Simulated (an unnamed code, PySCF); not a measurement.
The pair A = C2H4 (SMILES C=C) (first 6 atoms), B = CH2O (SMILES C=O); geometry from B3LYP-D3(BJ)/def2-TZVP.
(charge 0, multiplicity 1):
```xyz
10

C     -0.641    -0.470     0.315
C      0.209     0.545     0.246
H     -0.354    -1.423     0.740
H     -1.656    -0.389    -0.057
H     -0.074     1.498    -0.184
H      1.225     0.460     0.613
C     -0.132     0.189     3.483
O      0.760    -0.525     3.848
H      0.025     1.260     3.256
H     -1.168    -0.179     3.356
```

Correlated levels freeze the cores. CBS: X⁻³ extrapolation of the correlation energy, Hartree–Fock from the larger set. MP2 and its Hartree–Fock in aug-cc-pVTZ are density fitted.

The values were computed with the unnamed code (Gaussian orbitals); PySCF for the dispersion terms.

The monomers are drawn apart, rigid, along the line of their centres of mass. Counterpoise-corrected interaction energies (kcal/mol):

```tsv
level	R = 4.743 Å	R = 6.052 Å
PBE/def2-TZVPPD	-0.5121	-0.1528
PBE-D3(BJ)/def2-TZVPPD	-0.8047	-0.2240
wB97M-V/def2-TZVPPD	-0.7041	-0.2269
MP2/CBS(aug-cc-pVDZ, aug-cc-pVTZ) + ΔCCSD(T)/aug-cc-pVDZ	-0.6765	-0.2137
```

Question: R is the distance of the centres of mass. Find the local exponent m of E ∝ R⁻ᵐ between the two points.

Answer: 
m = ln(E₁/E₂)/ln(R₂/R₁): PBE/def2-TZVPPD 5.0; PBE-D3(BJ)/def2-TZVPPD 5.2; wB97M-V/def2-TZVPPD 4.6; MP2/CBS(aug-cc-pVDZ, aug-cc-pVTZ) + ΔCCSD(T)/aug-cc-pVDZ 4.7. For scale, two fixed dipoles give m = 3, dipole and quadrupole 4, quadrupoles 5, and dispersion or dipole-induced dipole 6 at long range; at these distances several terms mix, and what is left of overlap and damping shifts m, so it need not match one of them.

The unnamed code is a program for electronic structure.
